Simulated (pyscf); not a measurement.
Optimised with ωB97X-D3(BJ)/def2-SVP in PySCF.

Task: H₃C–O–O• (SMILES CO[O]) + H₂ (SMILES [H][H]) → H₃C–O–OH (SMILES COO) + H• (SMILES [H])
Surface: doublet. Broken: H–H. Formed: H–O. Give ΔE‡ and ΔE from M06-2X/def2-TZVP, relative to the separated reactants.

Result: ΔE‡ = 109.3 kJ/mol, ΔE = +78.0 kJ/mol. ωB97M-D3(BJ)/def2-TZVP gives 110.7 kJ/mol and +83.8 kJ/mol. Zero-point energy shifts the barrier by -2.4 kJ/mol. It is a hydrogen abstraction, with an imaginary mode of 1725i cm⁻¹. H₃C–O–O• lies 205.7 kJ/mol over its isomer HO–CH•–OH (electronic energy, ωB97M-D3(BJ)/def2-TZVP). H₃C–O–OH lies 266.1 kJ/mol over its isomer HO–CH₂–OH (electronic energy, ωB97M-D3(BJ)/def2-TZVP). One saddle was located; it need not be the lowest between these sides. The angle at the transferred H is 173°.
